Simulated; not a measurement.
**How the surface energy of the (100) face of bcc Nb moves with the method**

No measured value is used here.

```
level (code)     value (J/m²)
---------------  ------------
LDA             2.74
PBE             2.32
PBEsol          2.60
```

Computed faces are unreconstructed. Each level is taken at its own relaxed cell. The program's density-functional and Hartree–Fock values are scalar-relativistic unless marked +SOC, with PAW data made under PBE.

The program is an electronic-structure code.
